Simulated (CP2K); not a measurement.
# C2H2F4 (1,1,2,2-tetrafluoroethane) at GFN1-xTB

Aim: the vertical singlet–triplet gap of C2H2F4 (1,1,2,2-tetrafluoroethane) at GFN1-xTB, from 2 runs. 

The results are computed with CP2K 2026.2.

1 further run of the same task is left out (set aside as unsound or not needed).

## 1. The system as given

C2H2F4 has 8 atoms, charge 0, and is taken as a singlet. SMILES: `FC(F)C(F)F`. The coordinates come from a GFN2-xTB relaxation. This is one conformer, not always the lowest.

Bond lengths: F1–C2 1.346 Å, C2–F3 1.345 Å, C2–C4 1.542 Å, C4–F5 1.346 Å, C4–F6 1.346 Å, C2–H7 1.100 Å, C4–H8 1.100 Å. Some angles: F1–C2–F3 107.1°, F1–C2–C4 109.4°, F3–C2–C4 109.4°, C2–C4–F5 109.5°, C2–C4–F6 109.4°, F5–C4–F6 107.2°, F1–C2–H7 109.2°, F3–C2–H7 109.3°, C4–C2–H7 112.2°, C2–C4–H8 112.2°.

## 2. A single-point energy at GFN1-xTB

The input, qs.inp:

```
&GLOBAL
  PROJECT qs
  RUN_TYPE ENERGY
  PRINT_LEVEL MEDIUM
&END GLOBAL

&FORCE_EVAL
  METHOD Quickstep
  &DFT
    &QS
      METHOD XTB
      EPS_DEFAULT 1.0E-10
      &XTB
        GFN_TYPE 1
        CHECK_ATOMIC_CHARGES F
      &END XTB
    &END QS
    &POISSON
      PERIODIC NONE
      POISSON_SOLVER ANALYTIC
    &END POISSON
    &SCF
      SCF_GUESS ATOMIC
      EPS_SCF 1.0E-07
      MAX_SCF 50
      &OT
        MINIMIZER DIIS
        PRECONDITIONER FULL_SINGLE_INVERSE
      &END OT
      &OUTER_SCF
        EPS_SCF 1.0E-07
        MAX_SCF 8
      &END OUTER_SCF
    &END SCF
    &PRINT
      &MOMENTS
        PERIODIC F
        REFERENCE COM
        MAX_MOMENT 1
      &END MOMENTS
      &MO_CUBES
        NLUMO 3
        NHOMO -1
        WRITE_CUBE F
      &END MO_CUBES
      &HIRSHFELD OFF
      &END HIRSHFELD
    &END PRINT
  &END DFT
  &SUBSYS
    &CELL
      ABC 13.5 12.1 12.5
      PERIODIC NONE
    &END CELL
    &COORD
      SCALED T
      F    0.45447407   0.41233264   0.60098480
      C    0.45906148   0.50574091   0.54271280
      F    0.37078444   0.51782686   0.49418640
      C    0.54085852   0.49434752   0.45737600
      F    0.62921556   0.48230537   0.50584080
      F    0.54534963   0.58766736   0.39901520
      H    0.47194889   0.57637066   0.59636880
      H    0.52801185   0.42360289   0.40381600
    &END COORD
  &END SUBSYS
&END FORCE_EVAL
```

Launch:

```console
OMP_NUM_THREADS=1 cp2k.psmp qs.inp > qs.out
```

What it wrote:

```text
CP2K| version string:                                       CP2K version 2026.2
[...]
 GLOBAL| Method name                                                        CP2K
[...]
 GLOBAL| Run type                                                         ENERGY
[...]
                             - Atoms:                                          8
[...]
                             - Spherical basis functions:                     28
[...]
 Number of electrons:                                                         38
[...]
     1 OT DIIS     0.80E-01    0.0     0.12889278       -25.6290392449 -2.56E+01
[...]
    13 OT DIIS     0.80E-01    0.0     0.00000008       -25.8769594017 -2.16E-12
  *** SCF run converged in    13 steps ***
[...]
 TB_DIPOLE| Moment [Debye]         -0.00098926       0.00157076       0.00151726
 TB_DIPOLE| Derivative [a.u.]       0.00000000       0.00000000       0.00000000
[...]
 ENERGY| Total FORCE_EVAL ( QS ) energy [hartree]            -25.876959401734407
[...]
```

Wall time 0.71 s (1 thread of Arm Neoverse N1, shared host); peak memory 0.15 GiB.

## 3. The triplet at the same level

The input, mol.inp:

```
&GLOBAL
  PROJECT_NAME mol
  RUN_TYPE ENERGY
  PRINT_LEVEL MEDIUM
&END GLOBAL
&FORCE_EVAL
  METHOD QUICKSTEP
  &DFT
    MULTIPLICITY 3
    UNRESTRICTED_KOHN_SHAM T
    &QS
      METHOD XTB
      EPS_DEFAULT 1.0E-10
      &XTB
        GFN_TYPE 1
        CHECK_ATOMIC_CHARGES F
      &END XTB
    &END QS
    &POISSON
      PERIODIC NONE
      POISSON_SOLVER ANALYTIC
    &END POISSON
    # SCF settings
    &SCF
      SCF_GUESS ATOMIC
      EPS_SCF 1.0E-07
      MAX_SCF 40
      &OT
        MINIMIZER DIIS
        PRECONDITIONER FULL_ALL
      &END OT
      &OUTER_SCF
        EPS_SCF 1.0E-07
        MAX_SCF 5
      &END OUTER_SCF
    &END SCF
    &PRINT
      &MOMENTS
        PERIODIC F
        REFERENCE COM
        MAX_MOMENT 1
      &END MOMENTS
      &MO_CUBES
        NLUMO 3
        NHOMO -1
        WRITE_CUBE F
      &END MO_CUBES
      &HIRSHFELD OFF
      &END HIRSHFELD
    &END PRINT
  &END DFT
  &SUBSYS
    # vacuum box
    &CELL
      ABC 13.5 12.1 12.5
      PERIODIC NONE
    &END CELL
    &COORD
      SCALED T
      F    0.45447407   0.41233264   0.60098480
      C    0.45906148   0.50574091   0.54271280
      F    0.37078444   0.51782686   0.49418640
      C    0.54085852   0.49434752   0.45737600
      F    0.62921556   0.48230537   0.50584080
      F    0.54534963   0.58766736   0.39901520
      H    0.47194889   0.57637066   0.59636880
      H    0.52801185   0.42360289   0.40381600
    &END COORD
  &END SUBSYS
&END FORCE_EVAL
```

Launch:

```console
OMP_NUM_THREADS=1 cp2k.psmp mol.inp > mol.out
```

What it wrote:

```text
CP2K| version string:                                       CP2K version 2026.2
[...]
 GLOBAL| Method name                                                        CP2K
[...]
 GLOBAL| Run type                                                         ENERGY
[...]
                             - Atoms:                                          8
[...]
                             - Spherical basis functions:                     28
[...]
 Number of electrons:                                                         20
[...]
     1 OT DIIS     0.15E+00    0.0     0.08182871       -25.1212524227 -2.51E+01
[...]
    26 OT DIIS     0.15E+00    0.0     0.00000009       -25.5026900709 -3.40E-12
  *** SCF run converged in    26 steps ***
[...]
 TB_DIPOLE| Moment [Debye]         -0.00089048       0.00170875      -0.00135094
 TB_DIPOLE| Derivative [a.u.]       0.00000000       0.00000000       0.00000000
[...]
 ENERGY| Total FORCE_EVAL ( QS ) energy [hartree]            -25.502690070935415
[...]
```

Run time: 1.2 s. Hardware: 1 thread of Arm Neoverse N1, shared host; peak memory 0.15 GiB.

## 4. What came out

At GFN1-xTB:

| quantity | value |
| --- | --- |
| singlet: total energy | -25.87696 Eh |
| singlet: dipole moment (from atomic charges alone) | 0.00 D |
| singlet: HOMO energy | -13.85 eV |
| singlet: dispersion energy | -4.36 kJ/mol |
| triplet: total energy | -25.50269 Eh |
| triplet: dipole moment (from atomic charges alone) | 0.00 D |
| triplet: HOMO energy (highest over α and β) | -3.57 eV |
| triplet: dispersion energy | -4.36 kJ/mol |
| vertical energy of the triplet above the singlet | 10.184 eV |

In words: The method runs without spin polarisation, so open shells lack the exchange term that lowers high spin: such gaps come out too high and can have the wrong sign. At this shape the triplet lies 10.18 eV (235 kcal/mol) above the singlet.
